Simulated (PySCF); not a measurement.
# One shape, several levels: ClF (SMILES FCl)

Wanted: a comparison of 5 runs (HF/STO-3G, HF/3-21G, B3LYP/6-31G*, SCS-MP2/cc-pVTZ, CCSDT/cc-pVTZ) of ClF. Input form: a Python script.

The results are computed with PySCF 2.14.0.

2 further runs of the same task are left out: 2 set aside as unsound or not needed.

**1. The structure to begin with**

ClF: 2 atoms, total charge 0, spin state singlet. SMILES: `FCl`. The F1–Cl2 distance was set to 2.106 Å, away from the relaxed value.

Bond lengths: F1–Cl2 2.106 Å.

**2. A single-point energy at HF/STO-3G (run 1)**

input.py

```python
from pyscf import gto

mol = gto.Mole()
mol.atom = [
    ('F', (-0.000000, -0.000000, -0.454640)),
    ('Cl', (0.000000, 0.000000, 1.650960)),
]
mol.basis = 'sto-3g'
mol.verbose = 4
mol.max_memory = 1860
mol.build()

myscf = mol.RHF()
myscf.conv_tol = 1e-10
myscf.kernel()
if not myscf.converged:
    myscf = myscf.newton().run(myscf.mo_coeff, myscf.mo_occ)

energy = myscf.e_tot
print('E(%s) = %.9f' % ('HF', energy))
```

The run is started by

```
OMP_NUM_THREADS=1 python input.py
```

What it wrote:

```text
PySCF version 2.14.0

[INPUT] num. atoms = 2
[INPUT] num. electrons = 26
[INPUT] charge = 0
[INPUT] spin (= nelec alpha-beta = 2S) = 0
[INPUT] symmetry False subgroup None
[INPUT] Mole.unit = angstrom
[INPUT] Symbol           X                Y                Z      unit          X                Y                Z       unit  Magmom
[INPUT]  1 F      0.000000000000   0.000000000000  -0.454640000000 AA    0.000000000000   0.000000000000  -0.859145085272 Bohr   0.0
[INPUT]  2 Cl     0.000000000000   0.000000000000   1.650960000000 AA    0.000000000000   0.000000000000   3.119862242612 Bohr   0.0

nuclear repulsion = 38.4518015153685
number of shells = 8
number of NR pGTOs = 42
number of NR cGTOs = 14
basis = sto-3g
ecp = {}

******** <class 'pyscf.scf.hf.RHF'> ********
method = RHF
initial guess = minao
damping factor = 0
level_shift factor = 0
DIIS = <class 'pyscf.scf.diis.CDIIS'>
diis_start_cycle = 1
diis_space = 8
diis_damp = 0
SCF conv_tol = 1e-10
SCF conv_tol_grad = None
SCF max_cycles = 50
direct_scf = True
direct_scf_tol = 1e-13
Set gradient conv threshold to 1e-05
Initial guess from minao.
init E= -551.61259723533
  HOMO = -0.465244935248446  LUMO = -0.342111870416135  gap/eV = 3.35062
cycle= 1 E= -552.40965566525  delta_E= -0.797  |g|= 0.223  |ddm|= 1.87
  HOMO = -0.395453909964261  LUMO = 0.0833281870492888  gap/eV = 13.02832
cycle= 2 E= -552.439772016574  delta_E= -0.0301  |g|= 0.0936  |ddm|= 0.711
  HOMO = -0.415086091112967  LUMO = 0.0437234910073396  gap/eV = 12.48484
cycle= 3 E= -552.446180511321  delta_E= -0.00641  |g|= 0.00231  |ddm|= 0.213
  HOMO = -0.415234797673256  LUMO = 0.0476037055513936  gap/eV = 12.59448
cycle= 4 E= -552.446182416985  delta_E= -1.91e-06  |g|= 0.000239  |ddm|= 0.00268
  HOMO = -0.415179969473467  LUMO = 0.0472267903958294  gap/eV = 12.58273
cycle= 5 E= -552.446182439377  delta_E= -2.24e-08  |g|= 7.26e-06  |ddm|= 0.000351
  HOMO = -0.415180827582483  LUMO = 0.0472573293574696  gap/eV = 12.58358
cycle= 6 E= -552.446182439411  delta_E= -3.4e-11  |g|= 4.91e-07  |ddm|= 1.45e-05
  HOMO = -0.41518077973203  LUMO = 0.0472570675699599  gap/eV = 12.58357
Extra cycle  E= -552.446182439411  delta_E= -1.14e-13  |g|= 1.09e-07  |ddm|= 7.69e-07
converged SCF energy = -552.446182439411
E(HF) = -552.446182439
```

Wall time 0.56 s (1 thread of Arm Neoverse V2, shared host); peak memory 0.12 GiB.

**3. The energy at HF/3-21G (run 2)**

job.py

```python
from pyscf import gto

mol = gto.Mole()
mol.atom = [
    ('F', (-0.000000, -0.000000, -0.454640)),
    ('Cl', (0.000000, 0.000000, 1.650960)),
]
mol.spin = 0
mol.max_memory = 1860
mol.verbose = 3
mol.charge = 0
mol.basis = '3-21g'
mol.build()

mf = mol.RHF()
mf.conv_tol = 1e-10
mf.kernel()
if not mf.converged:
    mf = mf.newton().run(mf.mo_coeff, mf.mo_occ)

e_tot = mf.e_tot
print(f'total energy: {e_tot:.8f} hartree')
```

The run is started by

```
OMP_NUM_THREADS=1 python job.py
```

What it wrote:

```text
converged SCF energy = -556.049451820067
total energy: -556.04945182 hartree
```

It took 0.58 s on 1 thread of Arm Neoverse V2, shared host; peak memory 0.12 GiB.

Runs 3 to 4 aren't shown in full; the table further down has their settings and results.

**4. A single-point energy at CCSDT/cc-pVTZ (run 5)**

input.py

```python
from pyscf import gto, scf, cc

mol = gto.M(
    atom='''
F      0.000000     0.000000    -0.859145
Cl     0.000000     0.000000     3.119862
''',
    verbose=3,
    max_memory=1860,
    basis='cc-pvtz',
    unit='bohr',
)

mf = scf.RHF(mol)
mf.conv_tol = 1e-10
mf.kernel()
if not mf.converged:
    mf = mf.newton().run(mf.mo_coeff, mf.mo_occ)

mycc = cc.CCSDT(mf, frozen=6)
mycc.kernel()
energy = mycc.e_tot
print('Final energy', energy)
```

The run is started by

```
OMP_NUM_THREADS=1 python input.py
```

What it wrote:

```text
converged SCF energy = -558.817921122545
_make_eris_incore_RCCSDT

WARN: A large `blksize` is being used, which may cause large memory consumption
      for storing contraction intermediates. If memory is sufficient, consider using
      `pyscf.cc.rccsdt_highm.RCCSDT` instead.

RCCSDT converged
E(RCCSDT) = -559.3356576901875   E_corr = -0.5177365676421747
E_corr(same-spin) = -0.10114860576948
E_corr(oppo-spin) = -0.416587961872695
Final energy -559.3356576901875
```

Run time: 13 min. Hardware: 1 thread of Arm Neoverse V2, shared host; peak memory 2.2 GiB.

**5. All runs side by side**

| run | level | integration grid | frozen core orbitals | energy (Eh) | dipole moment (D) of the reference | HOMO energy (eV) | LUMO energy (eV) | wall time |
| --- | --- | --- | --- | --- | --- | --- | --- | --- |
| 1 | HF/STO-3G | – | – | -552.446182 | 1.19 | -11.30 | 1.29 | 0.56 s |
| 2 | HF/3-21G | – | – | -556.049452 | 1.28 | -14.13 | -1.97 | 0.58 s |
| 3 | B3LYP/6-31G* (spherical functions) | 5 | – | -559.889599 | 1.45 | -9.85 | -6.66 | 2 s |
| 4 | SCS-MP2/cc-pVTZ | – | 6 | -559.288676 | 2.38 | -14.55 | -2.45 | 0.86 s |
| 5 | CCSDT/cc-pVTZ | – | 6 | -559.335658 | 2.38 | -14.55 | -2.45 | 13 min |

**6. What came out**

| quantity | value |
| --- | --- |
| run 5: total energy | -559.33566 Eh |
| run 5: dipole moment (Hartree–Fock density) | 2.38 D |
| run 5: HOMO energy (Hartree–Fock orbitals) | -14.55 eV |
| run 5: LUMO energy (Hartree–Fock orbitals) | -2.45 eV |
| run 5: HOMO–LUMO gap (Hartree–Fock orbitals) | 12.10 eV |
| run 5: correlation energy (6 core orbitals frozen) | -517.7 mEh |
| run 5: T1 diagnostic | 0.023 |

In words: Over runs 1, 2, 3 the dipole moment (its size) runs from 1.19 D (HF/STO-3G) to 1.45 D (B3LYP/6-31G*). The two ends differ in method and basis. The two dipoles point in opposite directions. Over runs 1, 2, 3 the HOMO–LUMO gap runs from 3.19 eV (B3LYP/6-31G*) to 12.58 eV (HF/STO-3G). In run 1 the basis is minimal, so the values are rough. All runs together took 13 min, the longest 13 min.
